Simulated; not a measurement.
Start from `CCCCS` and change one atom or group to get `SCCCS`.

PBE0-D4/def2-TZVP geometries, multiplicity 1. Each molecule was computed in one conformer, which needn't be the lowest.

| property | `CCCCS` |
| --- | --- |
| HOMO energy (B3LYP/def2-TZVPP) / eV | -6.47 |
| zero-point energy (PBE0-D4/def2-TZVP) / kJ/mol | 346.6 |
| HOMO–LUMO gap (ωB97M-V/def2-TZVPP) / eV | 11.18 |
| size of the dipole moment (B3LYP/def2-TZVPP) / D | 1.73 |
| LUMO energy (ωB97M-V/def2-TZVPP) / eV | 2.22 |
| LUMO energy (PBE0/def2-TZVPP) / eV | 0.54 |

Task: What does the change do to each property? (An estimate is asked.)

Result: the program gave:
| property | `SCCCS` | shift |
| --- | --- | --- |
| HOMO energy (B3LYP/def2-TZVPP) / eV | -6.42 | 0.05 |
| zero-point energy (PBE0-D4/def2-TZVP) / kJ/mol | 271.8 | -74.8 |
| HOMO–LUMO gap (ωB97M-V/def2-TZVPP) / eV | 10.85 | -0.33 |
| size of the dipole moment (B3LYP/def2-TZVPP) / D | 1.51 | -0.22 |
| LUMO energy (ωB97M-V/def2-TZVPP) / eV | 1.97 | -0.25 |
| LUMO energy (PBE0/def2-TZVPP) / eV | 0.26 | -0.28 |

With PBE0 the HOMO rises by 0.05 eV and the LUMO falls by 0.28 eV, so the gap narrows by about 0.33 eV. PBE moves the HOMO by 0.04 eV and ωB97M-V by 0.08 eV. The zero-point energy changes by -74.8 kJ/mol with -6 modes. Dipoles are sizes alone; their direction can turn.

B3LYP here is the variant with VWN-RPA as its local correlation; programs differ in this.

Positive LUMOs are unbound, so they and the gaps depend on the basis.

Wall-clock times of runs on species here (13 to 15 atoms): PBE0-D4/def2-TZVPP single point (2 runs), 2.4 to 4.6 s each; B97M-V/def2-TZVPP single point (2 runs), 5 to 15 s each; wB97M-V/def2-TZVPP single point (2 runs), 7 to 18 s each; PBE0-D4/def2-TZVP relaxation (2 runs), 15 to 26 s each; PBE0-D4/def2-TZVP vibrational analysis (2 runs), 2 to 4.7 min each. They ran on 4 threads of Arm Neoverse V1 or Intel Xeon 6975P-C. The hosts were shared with other jobs. The program was a development build.
